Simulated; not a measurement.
# C₆H₁₂: geometry at several levels, part 2 of 2

Wanted for C₆H₁₂: geometry at several levels.

Gaussian bases. The steps go on from the part before.

### 5 Relaxation, LDA/def2-SVP

Input file input.yaml:

```yaml
crystal:
  periodic: [false, false, false]
  atoms:
    - { symbol: C, position_ang: [0.68831327, 1.17928418, -0.58074032] }
    - { symbol: C, position_ang: [-0.75938306, 1.27223036, -0.07586895] }
    - { symbol: C, position_ang: [-1.47243666, -0.08569143, -0.16025721] }
    - { symbol: C, position_ang: [-0.68818533, -1.17943307, 0.58008734] }
    - { symbol: C, position_ang: [0.75955725, -1.27235351, 0.07523833] }
    - { symbol: C, position_ang: [1.4725912, 0.08552297, 0.15958275] }
    - { symbol: H, position_ang: [1.19905986, 2.16030039, -0.47773172] }
    - { symbol: H, position_ang: [0.67959223, 0.9467249, -1.67014517] }
    - { symbol: H, position_ang: [-0.75365625, 1.61482749, 0.98411015] }
    - { symbol: H, position_ang: [-1.32108235, 2.04174839, -0.64700582] }
    - { symbol: H, position_ang: [-2.50460603, -0.00781632, 0.24275662] }
    - { symbol: H, position_ang: [-1.57803066, -0.37519143, -1.23077351] }
    - { symbol: H, position_ang: [-0.67947549, -0.94687505, 1.66949547] }
    - { symbol: H, position_ang: [-1.19888565, -2.16047207, 0.47705557] }
    - { symbol: H, position_ang: [0.75381244, -1.61501183, -0.98472076] }
    - { symbol: H, position_ang: [1.32119701, -2.04189609, 0.64640407] }
    - { symbol: H, position_ang: [1.57824832, 0.37507848, 1.23007538] }
    - { symbol: H, position_ang: [2.50474991, 0.00769365, -0.24347222] }
basis:
  gaussian: { orbitals: def2-SVP }
hamiltonian:
  xc: lda
relax:
  f_tol: 0.004
  max_steps: 150
```

Run with:

```bash
$ dft run input.yaml --threads 4 --pin off --max-ram 10240MiB --backend cpu --events-out ev --progress --plain --runs-dir out
```

Standard output:

```text
Warning: RAYON_NUM_THREADS=4 ignored (pool sized by the plan → 4); use --threads N
The last accepted step is kept in <dir> (removed where the run ends without a failure and the disk answers)
Engine: dft, aarch64-unknown-linux-gnu
Functional definition: SPW92
  exchange = slater_x
  correlation = pw_c
1644 factors; their error is unknown
mean field evaluation 1: about -6334.8580 eV, gradient 8.2e1 eV
mean field evaluation 2: about -6296.9128 eV, gradient 1.5e2 eV
mean field evaluation 4: about -6353.0353 eV, gradient 3.2e0 eV
mean field evaluation 8: about -6353.0455 eV, gradient 3.3e-2 eV
mean field evaluation 16: about -6352.9584 eV, gradient 3.8e-5 eV
mean field -6352.95840798 eV, -233.4669153034 hartree, gradient 3.8e-5 eV, S^2 0.000000; 0 other end points of the search recorded, 0 dependent functions left out
the calculation of the forces begins
reference -6352.95843886 eV, -233.4669164383 hartree; 24, 24 occupied and 120, 120 virtual orbitals, 1644 factors
relax step   1: F+E_penalty+E_count = -6352.95840798 eV  Δ(F+E_penalty+E_count) = +0.000e0 eV  max|allowed force component| = 5.350e-1 eV/Å  Δτ_max = 0.0000 Å  (26 SCF iters, accepted)
these checks for a lower state are left out or cut short: starts, cluster_reference, orbital_swaps, neighbouring_geometries, increment
1644 factors; their error is unknown
mean field -6352.98584351 eV, -233.4679235404 hartree, gradient 2.0e-5 eV, S^2 0.000000; 0 other end points of the search recorded, 0 dependent functions left out
the calculation of the forces begins
reference -6352.98587422 eV, -233.4679246690 hartree; 24, 24 occupied and 120, 120 virtual orbitals, 1644 factors
relax step   2: F+E_penalty+E_count = -6352.98584351 eV  Δ(F+E_penalty+E_count) = -2.744e-2 eV  max|allowed force component| = 2.273e-1 eV/Å  Δτ_max = 0.0246 Å  (27 SCF iters, accepted)
these checks for a lower state are left out or cut short: starts, cluster_reference, orbital_swaps, neighbouring_geometries, increment
1644 factors; their error is unknown
mean field -6352.99031879 eV, -233.4680880039 hartree, gradient 2.0e-5 eV, S^2 0.000000; 0 other end points of the search recorded, 0 dependent functions left out
the calculation of the forces begins
reference -6352.99034943 eV, -233.4680891300 hartree; 24, 24 occupied and 120, 120 virtual orbitals, 1644 factors
relax step   3: F+E_penalty+E_count = -6352.99031879 eV  Δ(F+E_penalty+E_count) = -4.475e-3 eV  max|allowed force component| = 1.060e-2 eV/Å  Δτ_max = 0.0107 Å  (27 SCF iters, accepted)
these checks for a lower state are left out or cut short: starts, cluster_reference, orbital_swaps, neighbouring_geometries, increment
1644 factors; their error is unknown
mean field evaluation 32: about -6353.0876 eV, gradient 4.3e-1 eV
mean field -6352.99040390 eV, -233.4680911316 hartree, gradient 2.0e-5 eV, S^2 0.000000; 0 other end points of the search recorded, 0 dependent functions left out
the calculation of the forces begins
reference -6352.99043454 eV, -233.4680922576 hartree; 24, 24 occupied and 120, 120 virtual orbitals, 1644 factors
relax step   4: F+E_penalty+E_count = -6352.99040390 eV  Δ(F+E_penalty+E_count) = -8.511e-5 eV  max|allowed force component| = 4.485e-3 eV/Å  Δτ_max = 0.0021 Å  (28 SCF iters, accepted)
these checks for a lower state are left out or cut short: starts, cluster_reference, orbital_swaps, neighbouring_geometries, increment
1644 factors; their error is unknown
mean field -6352.99040923 eV, -233.4680913275 hartree, gradient 6.8e-5 eV, S^2 0.000000; 0 other end points of the search recorded, 0 dependent functions left out
the calculation of the forces begins
reference -6352.99043987 eV, -233.4680924535 hartree; 24, 24 occupied and 120, 120 virtual orbitals, 1644 factors
relax step   5: F+E_penalty+E_count = -6352.99040923 eV  Δ(F+E_penalty+E_count) = -5.329e-6 eV  max|allowed force component| = 2.374e-4 eV/Å  Δτ_max = 0.0005 Å  (18 SCF iters, accepted)
1644 factors; their error is unknown
mean field -6352.99040923 eV, -233.4680913275 hartree, gradient 6.8e-5 eV, S^2 0.000000; 1 other end points of the search recorded, 0 dependent functions left out
the calculation of the forces begins
reference -6352.99043987 eV, -233.4680924535 hartree; 24, 24 occupied and 120, 120 virtual orbitals, 1644 factors
Total energy: -6352.99043987 eV, -233.4680924535 hartree
Atom 0 at     0.679294     1.163228    -0.575989 Å, force     0.000003    -0.000016    -0.000064 eV/Å
Atom 1 at    -0.749428     1.256432    -0.072125 Å, force     0.000003     0.000009     0.000071 eV/Å
Atom 2 at    -1.453422    -0.085314    -0.160933 Å, force    -0.000002    -0.000014    -0.000069 eV/Å
Atom 3 at    -0.679141    -1.163376     0.575332 Å, force     0.000006     0.000017     0.000063 eV/Å
Atom 4 at     0.749582    -1.256580     0.071469 Å, force    -0.000005    -0.000017    -0.000065 eV/Å
Atom 5 at     1.453576     0.085167     0.160276 Å, force    -0.000006     0.000020     0.000065 eV/Å
Atom 6 at     1.192938     2.146609    -0.488888 Å, force     0.000057     0.000099    -0.000048 eV/Å
Atom 7 at     0.662915     0.916216    -1.665635 Å, force    -0.000109    -0.000174     0.000158 eV/Å
Atom 8 at    -0.735253     1.587096     0.995152 Å, force     0.000116    -0.000222    -0.000055 eV/Å
Atom 9 at    -1.314378     2.035789    -0.630592 Å, force    -0.000061     0.000106    -0.000010 eV/Å
Atom 10 at    -2.493394    -0.011387     0.228227 Å, force    -0.000124    -0.000009    -0.000011 eV/Å
Atom 11 at    -1.543402    -0.375675    -1.236206 Å, force     0.000237     0.000034     0.000092 eV/Å
Atom 12 at    -0.662764    -0.916364     1.664978 Å, force     0.000110     0.000174    -0.000158 eV/Å
Atom 13 at    -1.192784    -2.146757     0.488230 Å, force    -0.000058    -0.000097     0.000048 eV/Å
Atom 14 at     0.735407    -1.587245    -0.995807 Å, force    -0.000117     0.000223     0.000054 eV/Å
Atom 15 at     1.314531    -2.035936     0.629938 Å, force     0.000063    -0.000108     0.000008 eV/Å
Atom 16 at     1.543557     0.375528     1.235549 Å, force    -0.000237    -0.000034    -0.000091 eV/Å
Atom 17 at     2.493547     0.011239    -0.228886 Å, force     0.000123     0.000008     0.000011 eV/Å
Dipole moment:     0.000000    -0.000000     0.000000 e Å
```

It took 7.1 s on 4 threads of Arm Neoverse V2, shared host; peak memory 0.2 GiB.

Step by step:

```csv
step,E - E(step 1) (eV),largest force component (eV/Å)
1,0.0000,0.5350
2,-0.0274,0.2273
3,-0.0319,0.0106
4,-0.0320,0.0045
5,-0.0320,0.0002
```

Step 1 is the start.

Before: Bond lengths (14 of 18 bonds, heavy atoms first): C1–C2 1.536 Å, C2–C3 1.536 Å, C3–C4 1.536 Å, C4–C5 1.536 Å, C1–C6 1.536 Å, C5–C6 1.536 Å, C1–H7 1.111 Å, C1–H8 1.114 Å, C2–H9 1.114 Å, C2–H10 1.111 Å, C3–H11 1.111 Å, C3–H12 1.114 Å, C4–H13 1.114 Å, C4–H14 1.111 Å. Angles (14 of 36 angles, heavy atoms first): C1–C2–C3 111.5°, C2–C1–C6 111.5°, C2–C3–C4 111.5°, C3–C4–C5 111.5°, C4–C5–C6 111.5°, C1–C6–C5 111.5°, C1–C2–H9 109.1°, C1–C2–H10 110.5°, C3–C2–H9 109.1°, C3–C2–H10 110.5°, C2–C1–H7 110.5°, C2–C1–H8 109.1°, C6–C1–H7 110.5°, C6–C1–H8 109.1°.

After: Bond lengths (14 of 18 bonds, heavy atoms first): C1–C2 1.518 Å, C2–C3 1.518 Å, C3–C4 1.518 Å, C4–C5 1.518 Å, C1–C6 1.518 Å, C5–C6 1.518 Å, C1–H7 1.113 Å, C1–H8 1.117 Å, C2–H9 1.117 Å, C2–H10 1.113 Å, C3–H11 1.113 Å, C3–H12 1.117 Å, C4–H13 1.117 Å, C4–H14 1.113 Å. Angles (14 of 36 angles, heavy atoms first): C1–C2–C3 111.3°, C2–C1–C6 111.3°, C2–C3–C4 111.3°, C3–C4–C5 111.3°, C4–C5–C6 111.3°, C1–C6–C5 111.3°, C1–C2–H9 108.9°, C1–C2–H10 110.7°, C3–C2–H9 108.9°, C3–C2–H10 110.7°, C2–C1–H7 110.7°, C2–C1–H8 108.9°, C6–C1–H7 110.7°, C6–C1–H8 108.9°.

### 6 Relaxation, PBE-D4/def2-SVP

Changes to input.yaml since step 5:

```diff
@@ -24,3 +24,4 @@
 hamiltonian:
-  xc: lda
+  xc: pbe
+  dispersion: d4
 relax:
```

Run with:

```bash
$ dft run input.yaml --threads 4 --pin off --max-ram 10240MiB --backend cpu --events-out ev --progress --plain --runs-dir out
```

Standard output:

```text
Warning: RAYON_NUM_THREADS=4 ignored (pool sized by the plan → 4); use --threads N
The last accepted step is kept in <dir> (removed where the run ends without a failure and the disk answers)
Engine: dft, aarch64-unknown-linux-gnu
Functional definition: PBE
  parameter kappa = 0.804
  parameter beta = 0.06672455060314922
  exchange = pbe_x(kappa = kappa, mu = beta*pi^2/3)
  correlation = pbe_c(beta = beta)
1644 factors; their error is unknown
mean field evaluation 1: about -6388.8431 eV, gradient 7.7e1 eV
mean field evaluation 2: about -6357.5453 eV, gradient 1.3e2 eV
mean field evaluation 4: about -6404.8155 eV, gradient 2.7e0 eV
mean field evaluation 8: about -6404.8145 eV, gradient 3.2e-2 eV
mean field evaluation 16: about -6404.7244 eV, gradient 3.7e-5 eV
mean field -6404.72436260 eV, -235.3692790475 hartree, gradient 3.7e-5 eV, S^2 0.000000; 0 other end points of the search recorded, 0 dependent functions left out
the calculation of the forces begins
reference -6404.72439585 eV, -235.3692802692 hartree; 24, 24 occupied and 120, 120 virtual orbitals, 1644 factors
relax step   1: F+E_penalty+E_count = -6405.12330317 eV  Δ(F+E_penalty+E_count) = +0.000e0 eV  max|allowed force component| = 1.957e-2 eV/Å  Δτ_max = 0.0000 Å  (26 SCF iters, accepted)
these checks for a lower state are left out or cut short: starts, cluster_reference, orbital_swaps, neighbouring_geometries, increment
1644 factors; their error is unknown
mean field -6404.72438039 eV, -235.3692797012 hartree, gradient 2.3e-5 eV, S^2 0.000000; 0 other end points of the search recorded, 0 dependent functions left out
the calculation of the forces begins
reference -6404.72441363 eV, -235.3692809229 hartree; 24, 24 occupied and 120, 120 virtual orbitals, 1644 factors
relax step   2: F+E_penalty+E_count = -6405.12333511 eV  Δ(F+E_penalty+E_count) = -3.194e-5 eV  max|allowed force component| = 5.091e-3 eV/Å  Δτ_max = 0.0010 Å  (28 SCF iters, accepted)
these checks for a lower state are left out or cut short: starts, cluster_reference, orbital_swaps, neighbouring_geometries, increment
1644 factors; their error is unknown
mean field -6404.72435129 eV, -235.3692786318 hartree, gradient 2.3e-5 eV, S^2 0.000000; 0 other end points of the search recorded, 0 dependent functions left out
the calculation of the forces begins
reference -6404.72438453 eV, -235.3692798533 hartree; 24, 24 occupied and 120, 120 virtual orbitals, 1644 factors
relax step   3: F+E_penalty+E_count = -6405.12333958 eV  Δ(F+E_penalty+E_count) = -4.466e-6 eV  max|allowed force component| = 3.910e-4 eV/Å  Δτ_max = 0.0004 Å  (28 SCF iters, accepted)
1644 factors; their error is unknown
mean field evaluation 32: about -6404.8320 eV, gradient 4.4e-1 eV
mean field -6404.72435129 eV, -235.3692786318 hartree, gradient 2.3e-5 eV, S^2 0.000000; 1 other end points of the search recorded, 0 dependent functions left out
the calculation of the forces begins
reference -6404.72438453 eV, -235.3692798533 hartree; 24, 24 occupied and 120, 120 virtual orbitals, 1644 factors
Total energy: -6405.12337282 eV, -235.3839424025 hartree
Atom 0 at     0.688253     1.179254    -0.580171 Å, force     0.000098     0.000002     0.000316 eV/Å
Atom 1 at    -0.759306     1.271903    -0.076358 Å, force    -0.000084    -0.000194    -0.000278 eV/Å
Atom 2 at    -1.472219    -0.085539    -0.159724 Å, force     0.000092     0.000156     0.000295 eV/Å
Atom 3 at    -0.688104    -1.179401     0.579513 Å, force     0.000046    -0.000041    -0.000320 eV/Å
Atom 4 at     0.759461    -1.272049     0.075705 Å, force    -0.000053     0.000065     0.000319 eV/Å
Atom 5 at     1.472373     0.085389     0.159065 Å, force    -0.000073     0.000006    -0.000330 eV/Å
Atom 6 at     1.198821     2.160140    -0.476411 Å, force     0.000088     0.000166    -0.000254 eV/Å
Atom 7 at     0.679825     0.947205    -1.669752 Å, force     0.000164     0.000311    -0.000165 eV/Å
Atom 8 at    -0.753880     1.615047     0.983513 Å, force    -0.000178     0.000347    -0.000003 eV/Å
Atom 9 at    -1.320804     2.040955    -0.648072 Å, force    -0.000105     0.000265     0.000137 eV/Å
Atom 10 at    -2.503996    -0.007498     0.243913 Å, force    -0.000268    -0.000072    -0.000180 eV/Å
Atom 11 at    -1.578439    -0.375095    -1.230228 Å, force    -0.000391    -0.000039    -0.000063 eV/Å
Atom 12 at    -0.679678    -0.947354     1.669094 Å, force    -0.000177    -0.000305     0.000172 eV/Å
Atom 13 at    -1.198660    -2.160293     0.475751 Å, force    -0.000122    -0.000150     0.000252 eV/Å
Atom 14 at     0.754034    -1.615205    -0.984162 Å, force     0.000200    -0.000322    -0.000000 eV/Å
Atom 15 at     1.320950    -2.041101     0.647428 Å, force     0.000134    -0.000250    -0.000149 eV/Å
Atom 16 at     1.578601     0.374954     1.229565 Å, force     0.000379     0.000012     0.000064 eV/Å
Atom 17 at     2.504148     0.007356    -0.244580 Å, force     0.000249     0.000042     0.000188 eV/Å
Dipole moment:     0.000000    -0.000000     0.000000 e Å
```

It took 8.2 s on 4 threads of Arm Neoverse V2, shared host; peak memory 0.19 GiB.

Step by step:

| step | E - E(step 1) (eV) | largest force component (eV/Å) |
| --- | --- | --- |
| 1 | 0.0000 | 0.0196 |
| 2 | 0.0000 | 0.0051 |
| 3 | 0.0000 | 0.0004 |

Step 1 is the start.

Before: Bond lengths (14 of 18 bonds, heavy atoms first): C1–C2 1.536 Å, C2–C3 1.536 Å, C3–C4 1.536 Å, C4–C5 1.536 Å, C1–C6 1.536 Å, C5–C6 1.536 Å, C1–H7 1.111 Å, C1–H8 1.114 Å, C2–H9 1.114 Å, C2–H10 1.111 Å, C3–H11 1.111 Å, C3–H12 1.114 Å, C4–H13 1.114 Å, C4–H14 1.111 Å. Angles (14 of 36 angles, heavy atoms first): C1–C2–C3 111.5°, C2–C1–C6 111.5°, C2–C3–C4 111.5°, C3–C4–C5 111.5°, C4–C5–C6 111.5°, C1–C6–C5 111.5°, C1–C2–H9 109.1°, C1–C2–H10 110.5°, C3–C2–H9 109.1°, C3–C2–H10 110.5°, C2–C1–H7 110.5°, C2–C1–H8 109.1°, C6–C1–H7 110.5°, C6–C1–H8 109.1°.

After: Bond lengths (14 of 18 bonds, heavy atoms first): C1–C2 1.536 Å, C2–C3 1.536 Å, C3–C4 1.536 Å, C4–C5 1.536 Å, C1–C6 1.536 Å, C5–C6 1.536 Å, C1–H7 1.111 Å, C1–H8 1.114 Å, C2–H9 1.114 Å, C2–H10 1.111 Å, C3–H11 1.111 Å, C3–H12 1.114 Å, C4–H13 1.114 Å, C4–H14 1.111 Å. Angles (14 of 36 angles, heavy atoms first): C1–C2–C3 111.5°, C2–C1–C6 111.5°, C2–C3–C4 111.5°, C3–C4–C5 111.5°, C4–C5–C6 111.5°, C1–C6–C5 111.5°, C1–C2–H9 109.0°, C1–C2–H10 110.5°, C3–C2–H9 109.0°, C3–C2–H10 110.5°, C2–C1–H7 110.5°, C2–C1–H8 109.0°, C6–C1–H7 110.5°, C6–C1–H8 109.0°.

### 7 Geometries side by side

```tsv
level	C1–C2 (Å)	C1–C6 (Å)	C2–C3 (Å)	rotational constants (MHz)	dipole (D)	CPU time
HF/STO-3G	1.5439	1.5439	1.5439	4268.8, 4268.8, 2435.5	0.00	7.8 s
HF/6-31G*	1.5319	1.5319	1.5319	4319, 4319, 2462.1	0.00	26 s
LDA/def2-SVP	1.5178	1.5178	1.5178	4361.6, 4361.2, 2501	0.00	26 s
PBE-D4/def2-SVP	1.5355	1.5355	1.5355	4273, 4272.6, 2441.4	0.00	31 s
```

Constants are for the commonest isotopes at the equilibrium geometry; times are CPU times of the relaxations.

### 8 Outcome

The summary covers parts 1 to 2.

| quantity | value |
| --- | --- |
| C1–C2 at PBE-D4/def2-SVP | 1.536 Å |
| C1–C6 at PBE-D4/def2-SVP | 1.536 Å |
| C2–C3 at PBE-D4/def2-SVP | 1.536 Å |

In words: The C–C distance spreads over 0.026 Å, from LDA/def2-SVP (shortest) to HF/STO-3G.
